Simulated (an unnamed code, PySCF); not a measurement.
Wanted: the gas-phase enthalpy of formation of C=C(F)C(F)(F)F at 298 K. Reaction (SMILES): C=C(F)C(F)(F)F [2,3,3,3-tetrafluoroprop-1-ene] + 5 C (CH4) -> C=C (C2H4) + CC (C2H6) [ethane] + 4 CF (CH3F) [fluoromethane]; bond separation energy.

Each molecule is optimised on its own at B3LYP-D3(BJ)/def2-TZVP (unnamed code), one conformer each, not searched for the lowest. Correlated levels leave the core frozen unless marked. Open shells are spin-unrestricted. Spin-orbit coupling is left out. Non-relativistic. Basis-set limits of correlation are two-point, X^-3; Hartree-Fock from the larger set. The bracket is a focal-point correction in the basis named. Thermal terms are rigid-rotor harmonic-oscillator values from B3LYP-D3(BJ) frequencies (unnamed code or PySCF) at 298.15 K and 1 atm. 1 Eh = 627.5095 kcal/mol. PBE is always shown; the other two functionals were drawn at random. The atomisation route leaves out scalar relativity and anharmonic zero-point terms, the atoms' spin-orbit terms, and in the frozen-core level the core correlation. Atomic data: G2/97 table in ASE.

Tabulated enthalpies of formation of the partners: C (CH4) -17.8 kcal/mol, ATcT 1.112; C=C (C2H4) 12.6 kcal/mol, ATcT 1.112; CC (C2H6) -20.0 kcal/mol, ATcT 1.112; CF (CH3F) -56.5 kcal/mol, ATcT 1.112.

```
level                                                       computed ΔH of the reaction (kcal/mol)  ΔHf by atomisation and measured atoms (kcal/mol)
----------------------------------------------------------  --------------------------------------  ------------------------------------------------
PBE/def2-TZVPD (unnamed code)                                                                       49.1                                            -233.9
r2SCAN-D4/def2-TZVPD (unnamed code + dftd4)                                                         55.3                                            -201.6
B3LYP-D3(BJ)/def2-TZVPD (unnamed code + dftd3)                                                      45.1                                            -188.5
RI-MP2/CBS(cc-pVTZ,cc-pVQZ)+[CCSD(T)-MP2]/cc-pVTZ (unnamed code)                                    48.3                                            -193.2
```

### Question
Derive ΔHf from the reaction at each level, and compare how far the levels part by the two routes.

### Answer

The partners sum to -144.4 kcal/mol (products minus other reactants), so ΔHf = (-144.4 - ΔH):
- PBE/def2-TZVPD: -193.5
- r2SCAN-D4/def2-TZVPD: -199.7
- B3LYP-D3(BJ)/def2-TZVPD: -189.5
- RI-MP2/CBS(cc-pVTZ,cc-pVQZ)+[CCSD(T)-MP2]/cc-pVTZ: -192.7
All levels span 10.2 kcal/mol by the reaction and 45.4 by atomisation; without PBE they span 10.2 and 13.1. The target has no sound value in the tables used.
